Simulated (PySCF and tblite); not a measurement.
C4H8, numbered as in [CH2:1]=[CH:2][CH2:3][CH3:4].

The ensemble was built from 60 distance-geometry starts (ETKDG and KDG, MMFF94s, GFN2-xTB) and rests on PBE0-D3(BJ)/def2-SVP geometries. Weights use TPSS-D3(BJ)/def2-TZVP (IEF-PCM, chloroform) energies plus GFN2-xTB zero-point and thermal terms (modes under about 100 cm⁻¹ blended into free rotors). Symmetry numbers and mirror images are counted. Conformers within 3 kcal/mol (GFN2-xTB free energy) were kept, 3 at most. GIAO shieldings: wB97X-D/pcSseg-1 (IEF-PCM, chloroform). Shifts are against TMS (¹H), TMS (¹³C) at the same level. (PySCF 2.14, tblite 0.8.)

Torsions listed: C1–C2–C3–C4. Of a mirror pair one member is shown.

```json
{"conformer": "1", "shape": "-120°", "weight %": "75.7", "dipole D": "0.53"}
{"conformer": "2", "shape": "0°", "weight %": "24.3", "dipole D": "0.64"}
```

Question: How do the computed shifts compare with measured ones?

Answer: 
| nucleus | signal | leading conformer | average | measured | medium |
| --- | --- | --- | --- | --- | --- |
| ¹H | H3 | 1.99 | 2.01 | 2 | not stated per compound (mostly CDCl3 or CCl4) |
| ¹H | H4 | 1.02 | 1.03 | 1 | not stated per compound (mostly CDCl3 or CCl4) |
| ¹³C | C3 | 31.8 | 30.8 | 27.4 | not stated per compound (mostly CDCl3 or CCl4) |
| ¹³C | C4 | 16.9 | 15.5 | 13.4 | not stated per compound (mostly CDCl3 or CCl4) |

Measured values: Pretsch, Buehlmann, Badertscher, Structure Determination of Organic Compounds, 4th ed. (2009). Mean difference for ¹H: 0.02 ppm, scatter 0.01 ppm. Mean difference for ¹³C: 2.75 ppm, scatter 0.65 ppm. The computed shifts are unscaled and lack vibrational corrections.

Cost: the calculation behind this (12 atoms in its input) needed 1.8 min of wall time on one thread of Intel Xeon Platinum 8375C. The host was shared with other jobs, which can slow a run.
